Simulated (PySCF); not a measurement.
# [C2H3O2]+ (SMILES COC#[O+]): MP2/def2-SVP

Aim: the vertical singlet–triplet gap of [C2H3O2]+ at MP2/def2-SVP, from 2 runs. 

The calculation is run with PySCF 2.14.0.

## (1) The system as given

[C2H3O2]+: 7 atoms, total charge +1, spin state singlet. SMILES: `COC#[O+]`. The coordinates come from a GFN2-xTB relaxation.

Bond lengths: C1–O2 1.448 Å, O2–C3 1.179 Å, C3–O4 1.123 Å, C1–H5 1.093 Å, C1–H6 1.093 Å, C1–H7 1.091 Å. Angles: C1–O2–C3 142.3°, O2–C3–O4 173.0°, O2–C1–H5 107.1°, O2–C1–H6 107.2°, O2–C1–H7 110.7°, H5–C1–H6 109.7°, H5–C1–H7 111.0°, H6–C1–H7 111.0°.

## (2) The energy at MP2/def2-SVP

mol.xyz

```xyz
7

C     -0.466520     0.700800    -0.373590
O     -0.124590    -0.465310     0.413530
C      0.765360    -1.200910     0.653020
O      1.525640    -1.966230     0.965250
H     -1.320410     0.427560    -0.998530
H     -0.759500     1.488210     0.325360
H      0.380020     1.015880    -0.985040
```

run.py

```python
from pyscf import gto, scf, mp

mol = gto.Mole()
mol.atom = 'mol.xyz'
mol.charge = 1
mol.basis = 'def2-svp'
mol.spin = 0
mol.max_memory = 1860
mol.verbose = 4
mol.build()

mf = scf.RHF(mol)
mf.conv_tol = 1e-10
mf.kernel()
if not mf.converged:
    mf = mf.newton().run(mf.mo_coeff, mf.mo_occ)

pt = mp.MP2(mf, frozen=4).run()
etot = pt.e_tot
print(f'total energy: {etot:.8f} hartree')
```

Run with:

```bash
OMP_NUM_THREADS=1 python run.py
```

Standard output:

```text
PySCF version 2.14.0

[INPUT] num. atoms = 7
[INPUT] num. electrons = 30
[INPUT] charge = 1
[INPUT] spin (= nelec alpha-beta = 2S) = 0
[INPUT] symmetry False subgroup None
[INPUT] Mole.unit = angstrom
[INPUT] Symbol           X                Y                Z      unit          X                Y                Z       unit  Magmom
[INPUT]  1 C     -0.466520000000   0.700800000000  -0.373590000000 AA   -0.881595031632   1.324320068095  -0.705982782876 Bohr   0.0
[INPUT]  2 O     -0.124590000000  -0.465310000000   0.413530000000 AA   -0.235440977860  -0.879308463021   0.781458444291 Bohr   0.0
[INPUT]  3 C      0.765360000000  -1.200910000000   0.653020000000 AA    1.446320786697  -2.269391000251   1.234028953863 Bohr   0.0
[INPUT]  4 O      1.525640000000  -1.966230000000   0.965250000000 AA    2.883041764681  -3.715636197904   1.824058141736 Bohr   0.0
[INPUT]  5 H     -1.320410000000   0.427560000000  -0.998530000000 AA   -2.495213272137   0.807971301819  -1.886948227162 Bohr   0.0
[INPUT]  6 H     -0.759500000000   1.488210000000   0.325360000000 AA   -1.435246991607   2.812309315839   0.614841291888 Bohr   0.0
[INPUT]  7 H      0.380020000000   1.015880000000  -0.985040000000 AA    0.718133721857   1.919734975423  -1.861455821742 Bohr   0.0

nuclear repulsion = 113.247820165309
number of shells = 33
number of NR pGTOs = 117
number of NR cGTOs = 71
basis = def2-svp
ecp = {}

******** <class 'pyscf.scf.hf.RHF'> ********
method = RHF
initial guess = minao
damping factor = 0
level_shift factor = 0
DIIS = <class 'pyscf.scf.diis.CDIIS'>
diis_start_cycle = 1
diis_space = 8
diis_damp = 0
SCF conv_tol = 1e-10
SCF conv_tol_grad = None
SCF max_cycles = 50
direct_scf = True
direct_scf_tol = 1e-13
Set gradient conv threshold to 1e-05
Initial guess from minao.
init E= -227.991885499968
  HOMO = -0.398229348967  LUMO = 0.0792220351716919  gap/eV = 12.99211
cycle= 1 E= -226.55004721932  delta_E= 1.44  |g|= 0.831  |ddm|= 2.72
  HOMO = -0.826626055355513  LUMO = -0.194268258162571  gap/eV = 17.20733
cycle= 2 E= -226.658802974194  delta_E= -0.109  |g|= 0.579  |ddm|= 1.01
  HOMO = -0.791059079929965  LUMO = -0.12474696225489  gap/eV = 18.13128
cycle= 3 E= -226.719047312311  delta_E= -0.0602  |g|= 0.113  |ddm|= 0.43
  HOMO = -0.777582194019945  LUMO = -0.0992190920536746  gap/eV = 18.45920
cycle= 4 E= -226.721627111747  delta_E= -0.00258  |g|= 0.0245  |ddm|= 0.0928
  HOMO = -0.776730381494848  LUMO = -0.0988702489155955  gap/eV = 18.44551
cycle= 5 E= -226.721806352005  delta_E= -0.000179  |g|= 0.00919  |ddm|= 0.0327
  HOMO = -0.778092612822979  LUMO = -0.0995539503560163  gap/eV = 18.46398
cycle= 6 E= -226.721826492646  delta_E= -2.01e-05  |g|= 0.00269  |ddm|= 0.00768
  HOMO = -0.777930178423671  LUMO = -0.099473602667099  gap/eV = 18.46174
cycle= 7 E= -226.721830176564  delta_E= -3.68e-06  |g|= 0.000636  |ddm|= 0.0045
  HOMO = -0.777961924486305  LUMO = -0.0993712645788731  gap/eV = 18.46539
cycle= 8 E= -226.721830438315  delta_E= -2.62e-07  |g|= 0.000245  |ddm|= 0.00105
  HOMO = -0.777940134355904  LUMO = -0.0993702164033818  gap/eV = 18.46483
cycle= 9 E= -226.721830494485  delta_E= -5.62e-08  |g|= 0.000107  |ddm|= 0.000461
  HOMO = -0.777947585985265  LUMO = -0.0993700109070623  gap/eV = 18.46504
cycle= 10 E= -226.721830508343  delta_E= -1.39e-08  |g|= 3.77e-05  |ddm|= 0.000271
  HOMO = -0.777951091842001  LUMO = -0.0993730047365808  gap/eV = 18.46505
cycle= 11 E= -226.721830509789  delta_E= -1.45e-09  |g|= 5.82e-06  |ddm|= 0.000105
  HOMO = -0.777951302541083  LUMO = -0.0993718237644714  gap/eV = 18.46509
cycle= 12 E= -226.721830509811  delta_E= -2.25e-11  |g|= 2.51e-06  |ddm|= 1.21e-05
  HOMO = -0.777951362124655  LUMO = -0.0993719266306279  gap/eV = 18.46509
Extra cycle  E= -226.721830509813  delta_E= -1.76e-12  |g|= 1.53e-06  |ddm|= 2.85e-06
converged SCF energy = -226.721830509813

******** <class 'pyscf.mp.mp2.RMP2'> ********
nocc = 11, nmo = 67
frozen orbitals 4
E(RMP2) = -227.334087788499  E_corr = -0.612257278686396
E(SCS-RMP2) = -227.318779305697  E_corr = -0.596948795884146
E_corr(same-spin) = -0.158953775237918
E_corr(oppo-spin) = -0.453303503448478
total energy: -227.33408779 hartree
```

It took 1.4 s on 1 thread of Arm Neoverse V1, shared host; peak memory 0.15 GiB.

## (3) The triplet, same level

input.xyz

```xyz
7
C2H3O2
C     -0.466520     0.700800    -0.373590
O     -0.124590    -0.465310     0.413530
C      0.765360    -1.200910     0.653020
O      1.525640    -1.966230     0.965250
H     -1.320410     0.427560    -0.998530
H     -0.759500     1.488210     0.325360
H      0.380020     1.015880    -0.985040
```

run.py

```python
from pyscf import gto, mp

mol = gto.Mole()
mol.atom = 'input.xyz'
mol.spin = 2
mol.verbose = 3
mol.max_memory = 1860
mol.charge = 1
mol.basis = 'def2-svp'
mol.build()

mf = mol.UHF()
mf.conv_tol = 1e-10
mf.kernel()
if not mf.converged:
    mf = mf.newton().run(mf.mo_coeff, mf.mo_occ)

pt = mp.MP2(mf, frozen=4).run()
energy = pt.e_tot
print('E = %.10f Eh' % energy)
```

Run with:

```bash
OMP_NUM_THREADS=1 python run.py
```

Standard output:

```text
WARN: HOMO 0.0792220351716919 >= LUMO -0.398229348967

WARN: HOMO -0.445790897210869 >= LUMO -0.557564249601211

WARN: HOMO -0.43370648696301 >= LUMO -0.476284729782684

WARN: HOMO -0.430648314626873 >= LUMO -0.436672840790725

converged SCF energy = -226.450276029049  <S^2> = 2.0799922  2S+1 = 3.0528624
E(UMP2) = -227.000772291125  E_corr = -0.550496262075763
E(SCS-UMP2) = -226.988240919202  E_corr = -0.537964890153462
E = -227.0007722911 Eh
```

It took 2.5 s on 1 thread of Arm Neoverse V1, shared host; peak memory 0.16 GiB.

## (4) What came out

At MP2/def2-SVP, 4 core orbitals frozen:

| quantity | value |
| --- | --- |
| singlet: total energy | -227.33409 Eh |
| singlet: HOMO energy (Hartree–Fock orbitals) | -21.17 eV |
| singlet: LUMO energy (Hartree–Fock orbitals) | -2.70 eV |
| singlet: HOMO–LUMO gap (Hartree–Fock orbitals) | 18.47 eV |
| singlet: correlation energy (4 core orbitals frozen) | -612.3 mEh |
| triplet: total energy | -227.00077 Eh |
| triplet: HOMO energy (Hartree–Fock orbitals) (highest over α and β) | -14.19 eV |
| triplet: LUMO energy (Hartree–Fock orbitals) (lowest over α and β) | -9.22 eV |
| triplet: correlation energy (4 core orbitals frozen) | -550.5 mEh |
| triplet: ⟨S²⟩ of the reference determinant | 2.080 |
| vertical energy of the triplet above the singlet | 9.070 eV |

**Reading.** At this shape the triplet lies 9.07 eV (209 kcal/mol) above the singlet.
